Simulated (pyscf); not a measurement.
H₂N–GaH₂ + silanol (HO–SiH₃) → H₂N–GaH–O–SiH₃ + hydrogen (H₂), a four-centre exchange (singlet surface; Ga–H, H–O broken, Ga–O, H–H formed). Optimised with ωB97X-D3(BJ)/def2-SVP in PySCF. Energies in eV from the separated reactants.

Small-basis levels: PySCF, no dispersion term, spherical d functions. 

### Question
In single points HF/3-21G puts the saddle at 0.11 eV and the reaction energy at -1.54 eV. Should these be trusted to within a few kcal/mol? Compare with ωB97M-D3(BJ)/def2-TZVP.

### Answer
ωB97M-D3(BJ)/def2-TZVP gives ΔE‡ = 0.62 eV and ΔE = -0.58 eV. HF/3-21G lies 0.50 eV under it in the barrier and 0.96 eV under it in the reaction energy, so on this step it does not hold to within 0.13 eV. ωB97M-D3(BJ)/def2-TZVP has limits of its own. On the reactant side the descent ends in an adduct with a Ga–O contact, 0.44 eV under the separated species and 0.95 eV under the saddle at ωB97X-D3(BJ)/def2-TZVP. What is counted as formed (Ga–O) is already present as a longer contact in the reactant adduct; forming that adduct is a step of its own. At the saddle there is also a short Ga–H contact that neither side keeps. At ωB97X-D3(BJ) the barrier from the zero used here is 0.51 eV. The same reactants have a lower exit, to NH₃ + H₃Si–O–GaH₂ (highest point, the separated products, at -0.34 eV at ωB97M-D3(BJ), against +0.62 eV here). One saddle was located; it need not be the lowest between these sides. In the def2 sets elements up to Kr have no core potential.
